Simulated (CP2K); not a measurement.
**revPBE-D3(BJ)/TZV2P-MOLOPT-PBE-GTH (core potential) run of SiHCl (SMILES [SiH]Cl)**

What is the energy change on altering one bond length of SiHCl at revPBE-D3(BJ)/TZV2P-MOLOPT-PBE-GTH (core potential)? 

The results are computed with CP2K 2026.2.

4 further runs of the same task are left out: 4 set aside as unsound or not needed.

**1. The system as given**

The species is SiHCl (3 atoms), meant as a singlet with charge 0. As SMILES, `[SiH]Cl`. The coordinates come from a PBE0-D4/def2-TZVP relaxation.

Bond lengths: Si1–Cl2 2.077 Å, Si1–H3 1.529 Å. Angles: Cl2–Si1–H3 94.7°.

**2. A single-point energy at revPBE-D3(BJ)/TZV2P-MOLOPT-PBE-GTH (core potential)**

Input file qs.inp:

```
&GLOBAL
 PROJECT_NAME qs
 RUN_TYPE ENERGY
 PRINT_LEVEL MEDIUM
&END GLOBAL
&FORCE_EVAL
 METHOD QUICKSTEP
 &DFT
  BASIS_SET_FILE_NAME BASIS_MOLOPT_UZH
  POTENTIAL_FILE_NAME POTENTIAL_UZH
  CHARGE 0
  MULTIPLICITY 1
  &QS
   METHOD GPW
   EPS_DEFAULT 1.0E-10
  &END QS
  &MGRID
   CUTOFF 400
   REL_CUTOFF 50
   NGRIDS 4
  &END MGRID
  &POISSON
   PERIODIC NONE
   POISSON_SOLVER MULTIPOLE
  &END POISSON
  &SCF
   SCF_GUESS ATOMIC
   EPS_SCF 1.0E-06
   MAX_SCF 80
   ADDED_MOS 5
   &DIAGONALIZATION
    ALGORITHM STANDARD
   &END DIAGONALIZATION
   &MIXING
    METHOD PULAY_MIXING
    ALPHA 0.2
    NBUFFER 8
   &END MIXING
  &END SCF
  &XC
   &XC_FUNCTIONAL
    &PBE
     PARAMETRIZATION REVPBE
    &END PBE
   &END XC_FUNCTIONAL
   &VDW_POTENTIAL
    POTENTIAL_TYPE PAIR_POTENTIAL
    &PAIR_POTENTIAL
     TYPE DFTD3(BJ)
     PARAMETER_FILE_NAME dftd3.dat
     REFERENCE_FUNCTIONAL revPBE
     R_CUTOFF 15
    &END PAIR_POTENTIAL
   &END VDW_POTENTIAL
  &END XC
  &PRINT
   &MOMENTS
    PERIODIC F
    REFERENCE COM
    MAX_MOMENT 1
   &END MOMENTS
   &MO ON
    ENERGIES T
    OCCUPATION_NUMBERS T
    NDIGITS 6
    &EACH
     QS_SCF 0
    &END EACH
    ADD_LAST NUMERIC
   &END MO
   &HIRSHFELD OFF
   &END HIRSHFELD
  &END PRINT
 &END DFT
 &SUBSYS
  &CELL
   ABC [angstrom] 9 8.5 8.2
   PERIODIC NONE
  &END CELL
  &COORD
   Si     3.677555     4.997380     3.749135
   Cl     5.501275     4.779230     4.719275
   H      3.498725     3.502620     3.480725
  &END COORD
  &KIND Si
   BASIS_SET TZV2P-MOLOPT-PBE-GTH-q4
   POTENTIAL GTH-PBE-q4
  &END KIND
  &KIND Cl
   BASIS_SET TZV2P-MOLOPT-PBE-GTH-q7
   POTENTIAL GTH-PBE-q7
  &END KIND
  &KIND H
   BASIS_SET TZV2P-MOLOPT-PBE-GTH-q1
   POTENTIAL GTH-PBE-q1
  &END KIND
 &END SUBSYS
&END FORCE_EVAL
```

On the command line:

```
$ OMP_NUM_THREADS=1 cp2k.psmp -i qs.inp -o qs.out
```

Log:

```text
CP2K| version string:                                       CP2K version 2026.2
[...]
 GLOBAL| Method name                                                        CP2K
[...]
 GLOBAL| Run type                                                         ENERGY
[...]
 DFT| Spin restricted Kohn-Sham (RKS) calculation                            RKS
 DFT| Multiplicity                                                             1
[...]
 DFT| Charge                                                                   0
[...]
 FUNCTIONAL| PBE:
[...]
 QS| Method:                                                                 GPW
[...]
 QS| Density cutoff [a.u.]:                                                200.0
[...]
 QS| Relative density cutoff [a.u.]:                                        25.0
[...]
                             - Atoms:                                          3
[...]
                             - Spherical basis functions:                     72
[...]
 Number of electrons:                                                         12
[...]
     1 NoMix/Diag. 0.20E+00    0.7     0.67219950       -19.3857835928 -1.94E+01
[...]
    14 Pulay/Diag. 0.20E+00    0.8     0.00000085       -19.5004104616  1.69E-06
  *** SCF run converged in    14 steps ***
[...]
  Overlap energy of the core charge distribution:               0.00000000364825
  Self energy of the core charge distribution:                -45.36637703341069
  Core Hamiltonian energy:                                     10.31413513620879
  Hartree energy:                                              19.96876375283867
  Exchange-correlation energy:                                 -4.41225940057292
  Dispersion energy:                                           -0.00467292034698
  Total energy:                                               -19.50041046163489
[...]
                     Mulliken Population Analysis
 #  Atom  Element  Kind  Atomic population                           Net charge
       1     Si       1          3.637246                              0.362754
       2     Cl       2          7.249079                             -0.249079
       3     H        3          1.113675                             -0.113675
 # Total charge                             12.000000                  0.000000
[...]
  Dipole moment [Debye]
    X= -0.7094347E+00 Y= -0.2482923E+00 Z= -0.4233719E+00  Total=      0.8626647
 ENERGY| Total FORCE_EVAL ( QS ) energy [hartree]            -19.500410461634889
[...]
```

It took 12 s on 1 thread of Arm Neoverse V2, shared host; peak memory 0.95 GiB.

**3. The distorted shape at the same level**

Input file calc.inp:

```
&GLOBAL
  PROJECT calc
  RUN_TYPE ENERGY
  PRINT_LEVEL MEDIUM
&END GLOBAL

&FORCE_EVAL
  METHOD QUICKSTEP
  &DFT
    BASIS_SET_FILE_NAME BASIS_MOLOPT_UZH
    POTENTIAL_FILE_NAME POTENTIAL_UZH
    CHARGE 0
    MULTIPLICITY 1
    &QS
      METHOD GPW
      EPS_DEFAULT 1.0E-10
    &END QS
    # real-space grids
    &MGRID
      CUTOFF 400
      REL_CUTOFF 50
      NGRIDS 4
    &END MGRID
    # no periodic images
    &POISSON
      PERIODIC NONE
      POISSON_SOLVER MULTIPOLE
    &END POISSON
    &SCF
      SCF_GUESS ATOMIC
      EPS_SCF 1.0E-06
      MAX_SCF 150
      ADDED_MOS 10
      &DIAGONALIZATION
        ALGORITHM STANDARD
      &END DIAGONALIZATION
      &MIXING
        METHOD BROYDEN_MIXING
        ALPHA 0.3
        NBUFFER 8
      &END MIXING
    &END SCF
    # exchange and correlation
    &XC
      &XC_FUNCTIONAL
        &PBE
          PARAMETRIZATION REVPBE
        &END PBE
      &END XC_FUNCTIONAL
      &VDW_POTENTIAL
        POTENTIAL_TYPE PAIR_POTENTIAL
        &PAIR_POTENTIAL
          TYPE DFTD3(BJ)
          PARAMETER_FILE_NAME dftd3.dat
          REFERENCE_FUNCTIONAL revPBE
          R_CUTOFF 15
        &END PAIR_POTENTIAL
      &END VDW_POTENTIAL
    &END XC
    &PRINT
      &MOMENTS
        PERIODIC F
        REFERENCE COM
        MAX_MOMENT 1
      &END MOMENTS
      &MO ON
        ENERGIES T
        OCCUPATION_NUMBERS T
        NDIGITS 6
        &EACH
          QS_SCF 0
        &END EACH
        ADD_LAST NUMERIC
      &END MO
      &HIRSHFELD OFF
      &END HIRSHFELD
    &END PRINT
  &END DFT
  &SUBSYS
    &CELL
      ABC [angstrom] 9.5 8.5 8.5
      PERIODIC NONE
    &END CELL
    &COORD
      Si    -1.095375     0.636410    -0.524930
      Cl     1.275420     0.352820     0.736230
      H     -1.274205    -0.858350    -0.793340
    &END COORD
    &TOPOLOGY
      &CENTER_COORDINATES
      &END CENTER_COORDINATES
    &END TOPOLOGY
    &KIND Si
      BASIS_SET TZV2P-MOLOPT-PBE-GTH-q4
      POTENTIAL GTH-PBE-q4
    &END KIND
    &KIND Cl
      BASIS_SET TZV2P-MOLOPT-PBE-GTH-q7
      POTENTIAL GTH-PBE-q7
    &END KIND
    &KIND H
      BASIS_SET TZV2P-MOLOPT-PBE-GTH-q1
      POTENTIAL GTH-PBE-q1
    &END KIND
  &END SUBSYS
&END FORCE_EVAL
```

On the command line:

```
$ OMP_NUM_THREADS=1 cp2k.psmp -i calc.inp -o calc.out
```

Log:

```text
CP2K| version string:                                       CP2K version 2026.2
[...]
 GLOBAL| Method name                                                        CP2K
[...]
 GLOBAL| Run type                                                         ENERGY
[...]
 DFT| Spin restricted Kohn-Sham (RKS) calculation                            RKS
 DFT| Multiplicity                                                             1
[...]
 DFT| Charge                                                                   0
[...]
 FUNCTIONAL| PBE:
[...]
 QS| Method:                                                                 GPW
[...]
 QS| Density cutoff [a.u.]:                                                200.0
[...]
 QS| Relative density cutoff [a.u.]:                                        25.0
[...]
                             - Atoms:                                          3
[...]
                             - Spherical basis functions:                     72
[...]
 Number of electrons:                                                         12
[...]
     1 NoMix/Diag. 0.30E+00    0.8     0.67646720       -19.2653488790 -1.93E+01
[...]
    20 Broy./Diag. 0.30E+00    1.0     0.00000031       -19.4548136475 -9.77E-07
  *** SCF run converged in    20 steps ***
[...]
  Overlap energy of the core charge distribution:               0.00000000316594
  Self energy of the core charge distribution:                -45.36637703341069
  Core Hamiltonian energy:                                     10.09130364602452
  Hartree energy:                                              20.14506648498113
  Exchange-correlation energy:                                 -4.32041587080881
  Dispersion energy:                                           -0.00439087747254
  Total energy:                                               -19.45481364752044
[...]
                     Mulliken Population Analysis
 #  Atom  Element  Kind  Atomic population                           Net charge
       1     Si       1          3.501925                              0.498075
       2     Cl       2          7.410364                             -0.410364
       3     H        3          1.087712                             -0.087712
 # Total charge                             12.000000                  0.000000
[...]
  Dipole moment [Debye]
    X= -0.3584205E+01 Y=  0.8089158E-01 Z= -0.1961742E+01  Total=      4.0867474
 ENERGY| Total FORCE_EVAL ( QS ) energy [hartree]            -19.454813647520442
[...]
```

Run time: 19 s. Hardware: 1 thread of Arm Neoverse V2, shared host; peak memory 1.1 GiB.

**4. Summary of results**

Level: revPBE-D3(BJ)/TZV2P-MOLOPT-PBE-GTH (core potential).

| quantity | value |
| --- | --- |
| first shape: total energy | -19.50041 Eh |
| first shape: dipole moment | 0.86 D |
| first shape: HOMO energy | -5.79 eV |
| first shape: LUMO energy | -3.65 eV |
| first shape: HOMO–LUMO gap | 2.14 eV |
| first shape: dispersion energy | -12.27 kJ/mol |
| distorted shape: total energy | -19.45481 Eh |
| distorted shape: dipole moment | 4.09 D |
| distorted shape: HOMO energy | -6.41 eV |
| distorted shape: LUMO energy | -4.66 eV |
| distorted shape: HOMO–LUMO gap | 1.75 eV |
| distorted shape: dispersion energy | -11.53 kJ/mol |
| energy change with the Si1–Cl2 bond stretched from 2.077 to 2.700 Å | 1.241 eV |

**Reading.** With the Si1–Cl2 bond stretched from 2.077 to 2.700 Å the energy rises by 1.24 eV (29 kcal/mol). The first shape isn't relaxed at this level, so the change isn't measured from a minimum.
